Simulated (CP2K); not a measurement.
# BPH3Cl (SMILES PBCl) at CAM-QTP-01/TZV2P-MOLOPT-PBE0-GTH (core potential, admm exchange OPTX, admm type ADMM2, ngrids 5)

What is the energy change on altering one bond length of BPH3Cl at CAM-QTP-01/TZV2P-MOLOPT-PBE0-GTH (core potential, admm exchange OPTX, admm type ADMM2, ngrids 5)? 

The results are computed with CP2K 2026.2.

## (1) The structure to begin with

BPH3Cl has 6 atoms, charge 0, and is taken as a singlet. SMILES: `PBCl`. Geometry: relaxed at GFN2-xTB. This is one conformer, not always the lowest.

Bond lengths: P1–B2 1.884 Å, B2–Cl3 1.695 Å, P1–H4 1.380 Å, P1–H5 1.379 Å, B2–H6 1.173 Å. Angles: P1–B2–Cl3 120.0°, P1–B2–H6 120.9°, Cl3–B2–H6 118.6°, B2–P1–H4 100.2°, B2–P1–H5 98.8°, H4–P1–H5 96.0°.

## (2) The energy at CAM-QTP-01/TZV2P-MOLOPT-PBE0-GTH (core potential, admm exchange OPTX, admm type ADMM2, ngrids 5)

molecule.inp

```
&GLOBAL
   PROJECT_NAME molecule
   RUN_TYPE ENERGY
   PRINT_LEVEL MEDIUM
&END GLOBAL

&FORCE_EVAL
   METHOD Quickstep
   &DFT
      BASIS_SET_FILE_NAME BASIS_MOLOPT_UZH
      BASIS_SET_FILE_NAME BASIS_ADMM
      POTENTIAL_FILE_NAME POTENTIAL_UZH
      CHARGE 0
      MULTIPLICITY 1
      &QS
         METHOD GPW
         EPS_DEFAULT 1.0E-10
      &END QS
      # plane-wave cutoff in Ry
      &MGRID
         CUTOFF 280
         REL_CUTOFF 40
         NGRIDS 5
      &END MGRID
      &POISSON
         PERIODIC NONE
         POISSON_SOLVER WAVELET
      &END POISSON
      &SCF
         SCF_GUESS ATOMIC
         EPS_SCF 5.0E-07
         MAX_SCF 100
         ADDED_MOS 3
         &DIAGONALIZATION
            ALGORITHM STANDARD
         &END DIAGONALIZATION
         &MIXING
            METHOD DIRECT_P_MIXING
            ALPHA 0.4
         &END MIXING
      &END SCF
      &XC
         &XC_FUNCTIONAL
            &HYB_GGA_XC_CAM_QTP_01
            &END HYB_GGA_XC_CAM_QTP_01
         &END XC_FUNCTIONAL
         &HF
            FRACTION 1.0
            &SCREENING
               EPS_SCHWARZ 1.0E-09
               SCREEN_ON_INITIAL_P F
            &END SCREENING
            &INTERACTION_POTENTIAL
               POTENTIAL_TYPE MIX_CL
               SCALE_COULOMB 0.23
               SCALE_LONGRANGE 0.77
               OMEGA 0.31
            &END INTERACTION_POTENTIAL
            &MEMORY
               MAX_MEMORY 1050
            &END MEMORY
         &END HF
      &END XC
      &AUXILIARY_DENSITY_MATRIX_METHOD
         ADMM_TYPE ADMM2
         EXCH_CORRECTION_FUNC OPTX
      &END AUXILIARY_DENSITY_MATRIX_METHOD
      # extra output
      &PRINT
         &MOMENTS
            PERIODIC F
            REFERENCE COM
            MAX_MOMENT 1
         &END MOMENTS
         &MO ON
            ENERGIES T
            OCCUPATION_NUMBERS T
            NDIGITS 6
            &EACH
               QS_SCF 0
            &END EACH
            ADD_LAST NUMERIC
         &END MO
         &HIRSHFELD OFF
         &END HIRSHFELD
      &END PRINT
   &END DFT
   # atoms, cell and kinds
   &SUBSYS
      # vacuum box
      &CELL
         ABC [angstrom] 10.6 10.6 10.6
         PERIODIC NONE
      &END CELL
      &COORD
         P      4.977635     5.997615     4.307790
         B      6.020905     5.200855     5.659420
         Cl     6.025285     3.515975     5.845830
         H      3.824635     5.247505     4.415310
         H      4.509085     7.084025     5.017120
         H      6.775365     5.838665     6.292210
      &END COORD
      &KIND P
         BASIS_SET ORB TZV2P-MOLOPT-PBE0-GTH-q5
         BASIS_SET AUX_FIT cpFIT3
         POTENTIAL GTH-PBE0-q5
      &END KIND
      &KIND B
         BASIS_SET ORB TZV2P-MOLOPT-PBE0-GTH-q3
         BASIS_SET AUX_FIT cpFIT3
         POTENTIAL GTH-PBE0-q3
      &END KIND
      &KIND Cl
         BASIS_SET ORB TZV2P-MOLOPT-PBE0-GTH-q7
         BASIS_SET AUX_FIT cpFIT3
         POTENTIAL GTH-PBE0-q7
      &END KIND
      &KIND H
         BASIS_SET ORB TZV2P-MOLOPT-PBE0-GTH-q1
         BASIS_SET AUX_FIT cpFIT3
         POTENTIAL GTH-PBE0-q1
      &END KIND
   &END SUBSYS
&END FORCE_EVAL
```

The run is started by

```bash
OMP_NUM_THREADS=1 cp2k.psmp molecule.inp > molecule.out
```

Log (excerpt; [...] marks lines left out):

```text
CP2K| version string:                                       CP2K version 2026.2
[...]
 GLOBAL| Method name                                                        CP2K
[...]
 GLOBAL| Run type                                                         ENERGY
[...]
 DFT| Spin restricted Kohn-Sham (RKS) calculation                            RKS
 DFT| Multiplicity                                                             1
[...]
 DFT| Charge                                                                   0
[...]
 FUNCTIONAL| HYB_GGA_XC_CAM_QTP_01:
[...]
 QS| Method:                                                                 GPW
[...]
 QS| Density cutoff [a.u.]:                                                140.0
[...]
 QS| Relative density cutoff [a.u.]:                                        20.0
[...]
                             - Atoms:                                          6
[...]
                             - Spherical basis functions:                    129
[...]
 Number of electrons:                                                         18
[...]
     1 P_Mix/Diag. 0.40E+00    2.5     1.22414565       -25.1989169669 -2.52E+01
[...]
    17 DIIS/Diag.  0.20E-06    1.7     0.00000025       -26.1503852744 -4.44E-13
  *** SCF run converged in    17 steps ***
[...]
  Overlap energy of the core charge distribution:               0.00000125671541
  Self energy of the core charge distribution:                -61.15037457081347
  Core Hamiltonian energy:                                     14.92306380854578
  Hartree energy:                                              26.75266701208833
  Exchange-correlation energy:                                 -3.17959916471215
  Hartree-Fock Exchange energy:                                -3.49614361621898
  Total energy:                                               -26.15038527439509
[...]
                     Mulliken Population Analysis
 #  Atom  Element  Kind  Atomic population                           Net charge
       1     P        1          4.912081                              0.087919
       2     B        2          3.117103                             -0.117103
       3     Cl       3          7.256448                             -0.256448
       4     H        4          0.948615                              0.051385
       5     H        4          0.954763                              0.045237
       6     H        4          0.810990                              0.189010
 # Total charge                             18.000000                  0.000000
[...]
  Dipole moment [Debye]
    X= -0.5738840E+00 Y=  0.6002060E+00 Z=  0.4623346E+00  Total=      0.9504437
 ENERGY| Total FORCE_EVAL ( QS ) energy [hartree]            -26.150385274395088
[...]
```

Run time: 30 s. Hardware: 1 thread of Arm Neoverse V2, shared host; peak memory 0.67 GiB.

## (3) The distorted shape at the same level

calc.inp

```
&GLOBAL
  PROJECT calc
  RUN_TYPE ENERGY
  PRINT_LEVEL MEDIUM
&END GLOBAL

&FORCE_EVAL
  METHOD Quickstep
  &DFT
    BASIS_SET_FILE_NAME BASIS_MOLOPT_UZH
    BASIS_SET_FILE_NAME BASIS_ADMM
    POTENTIAL_FILE_NAME POTENTIAL_UZH
    CHARGE 0
    MULTIPLICITY 1
    &QS
      METHOD GPW
      EPS_DEFAULT 1.0E-10
    &END QS
    &MGRID
      CUTOFF 280
      REL_CUTOFF 40
      NGRIDS 5
    &END MGRID
    # isolated system
    &POISSON
      PERIODIC NONE
      POISSON_SOLVER WAVELET
    &END POISSON
    # SCF settings
    &SCF
      SCF_GUESS ATOMIC
      EPS_SCF 5.0E-07
      MAX_SCF 100
      ADDED_MOS 3
      &DIAGONALIZATION
        ALGORITHM STANDARD
      &END DIAGONALIZATION
      &MIXING
        METHOD DIRECT_P_MIXING
        ALPHA 0.4
      &END MIXING
    &END SCF
    &XC
      &XC_FUNCTIONAL
        &HYB_GGA_XC_CAM_QTP_01
        &END HYB_GGA_XC_CAM_QTP_01
      &END XC_FUNCTIONAL
      # exact exchange
      &HF
        FRACTION 1.0
        &SCREENING
          EPS_SCHWARZ 1.0E-09
          SCREEN_ON_INITIAL_P F
        &END SCREENING
        &INTERACTION_POTENTIAL
          POTENTIAL_TYPE MIX_CL
          SCALE_COULOMB 0.23
          SCALE_LONGRANGE 0.77
          OMEGA 0.31
        &END INTERACTION_POTENTIAL
        &MEMORY
          MAX_MEMORY 1050
        &END MEMORY
      &END HF
    &END XC
    &AUXILIARY_DENSITY_MATRIX_METHOD
      ADMM_TYPE ADMM2
      EXCH_CORRECTION_FUNC OPTX
    &END AUXILIARY_DENSITY_MATRIX_METHOD
    # extra output
    &PRINT
      &MOMENTS
        PERIODIC F
        REFERENCE COM
        MAX_MOMENT 1
      &END MOMENTS
      &MO ON
        ENERGIES T
        OCCUPATION_NUMBERS T
        NDIGITS 6
        &EACH
          QS_SCF 0
        &END EACH
        ADD_LAST NUMERIC
      &END MO
      &HIRSHFELD OFF
      &END HIRSHFELD
    &END PRINT
  &END DFT
  # structure
  &SUBSYS
    &CELL
      ABC [angstrom] 10.9 10.9 10.9
      PERIODIC NONE
    &END CELL
    &COORD
      P      5.127635     6.316104     4.457790
      B      6.170905     5.519344     5.809420
      Cl     6.176161     3.497486     6.033112
      H      3.974635     5.565994     4.565310
      H      4.659085     7.402514     5.167120
      H      6.925365     6.157154     6.442210
    &END COORD
    &KIND P
      BASIS_SET ORB TZV2P-MOLOPT-PBE0-GTH-q5
      BASIS_SET AUX_FIT cpFIT3
      POTENTIAL GTH-PBE0-q5
    &END KIND
    &KIND B
      BASIS_SET ORB TZV2P-MOLOPT-PBE0-GTH-q3
      BASIS_SET AUX_FIT cpFIT3
      POTENTIAL GTH-PBE0-q3
    &END KIND
    &KIND Cl
      BASIS_SET ORB TZV2P-MOLOPT-PBE0-GTH-q7
      BASIS_SET AUX_FIT cpFIT3
      POTENTIAL GTH-PBE0-q7
    &END KIND
    &KIND H
      BASIS_SET ORB TZV2P-MOLOPT-PBE0-GTH-q1
      BASIS_SET AUX_FIT cpFIT3
      POTENTIAL GTH-PBE0-q1
    &END KIND
  &END SUBSYS
&END FORCE_EVAL
```

The run is started by

```bash
OMP_NUM_THREADS=1 cp2k.psmp -i calc.inp -o calc.out
```

Log (excerpt; [...] marks lines left out):

```text
CP2K| version string:                                       CP2K version 2026.2
[...]
 GLOBAL| Method name                                                        CP2K
[...]
 GLOBAL| Run type                                                         ENERGY
[...]
 DFT| Spin restricted Kohn-Sham (RKS) calculation                            RKS
 DFT| Multiplicity                                                             1
[...]
 DFT| Charge                                                                   0
[...]
 FUNCTIONAL| HYB_GGA_XC_CAM_QTP_01:
[...]
 QS| Method:                                                                 GPW
[...]
 QS| Density cutoff [a.u.]:                                                140.0
[...]
 QS| Relative density cutoff [a.u.]:                                        20.0
[...]
                             - Atoms:                                          6
[...]
                             - Spherical basis functions:                    129
[...]
 Number of electrons:                                                         18
[...]
     1 P_Mix/Diag. 0.40E+00    3.2     2.73189475       -24.1305849878 -2.41E+01
[...]
    18 DIIS/Diag.  0.16E-06    2.2     0.00000027       -26.1278240573 -6.43E-13
  *** SCF run converged in    18 steps ***
[...]
  Overlap energy of the core charge distribution:               0.00000108438172
  Self energy of the core charge distribution:                -61.15037457081347
  Core Hamiltonian energy:                                     14.63554116703783
  Hartree energy:                                              26.97209766925998
  Exchange-correlation energy:                                 -3.11712142086024
  Hartree-Fock Exchange energy:                                -3.46796798631934
  Total energy:                                               -26.12782405731352
[...]
  Dipole moment [Debye]
    X= -0.8517438E+00 Y=  0.2291074E+01 Z= -0.2379700E-01  Total=      2.4443928
 ENERGY| Total FORCE_EVAL ( QS ) energy [hartree]            -26.127824057313518
[...]
```

It took 42 s on 1 thread of Arm Neoverse V2, shared host; peak memory 0.85 GiB.

## (4) Summary of results

Level: CAM-QTP-01/TZV2P-MOLOPT-PBE0-GTH (core potential, admm exchange OPTX, admm type ADMM2, ngrids 5).

```
                                                          quantity         value
                                         first shape: total energy  -26.15039 Eh
                                        first shape: dipole moment        0.95 D
                                          first shape: HOMO energy      -9.97 eV
                                          first shape: LUMO energy       0.46 eV
                                        first shape: HOMO–LUMO gap      10.43 eV
                                     distorted shape: total energy  -26.12782 Eh
                                    distorted shape: dipole moment        2.44 D
                                      distorted shape: HOMO energy     -10.46 eV
                                      distorted shape: LUMO energy      -0.14 eV
                                    distorted shape: HOMO–LUMO gap      10.31 eV
energy change with the B2–Cl3 bond stretched from 1.695 to 2.034 Å      0.614 eV
```

With the B2–Cl3 bond stretched from 1.695 to 2.034 Å the energy rises by 0.61 eV (59.2 kJ/mol). The first shape isn't relaxed at this level, so the change isn't measured from a minimum.
